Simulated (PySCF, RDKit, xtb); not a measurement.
Pair of molecules: NH3 (SMILES N) (first 4 atoms) with C2H4 (SMILES C=C); geometry from B3LYP-D3(BJ)/def2-TZVP, rigid monomers moved along the line of their centres of mass till N1···H10 is 2.87 Å.
(charge 0, multiplicity 1):
```xyz
10

N      0.123    -0.087    -0.166
H      0.329     0.708    -0.760
H      0.724    -0.849    -0.460
H     -0.833    -0.365    -0.354
C     -0.450    -0.295     4.515
C      0.344     0.439     3.748
H     -1.141    -1.014     4.091
H     -0.445    -0.210     5.596
H      1.033     1.156     4.182
H      0.338     0.350     2.667
```

Interaction energies are E(AB) − E(A) − E(B) at the monomers' geometry in the complex; basis-set methods are counterpoise corrected. Rows marked so take none.

Rows in 3-21G carry no dispersion term and start afresh at each structure.

Codes used: PySCF for 3-21G rows; RDKit for the force fields; xtb for the GFN methods. Each number belongs to the level named beside it.

Question: One of these levels gives -12.3 kJ/mol for the interaction energy. Name it.
(A) GFN1-xTB
(B) HF/3-21G (no counterpoise)
(C) MMFF94
(D) B3LYP/3-21G (no counterpoise)

Answer: B, HF/3-21G (no counterpoise). The others give -2.3 (MMFF94), -4.3 (GFN1-xTB), -16.3 (B3LYP/3-21G (no counterpoise))
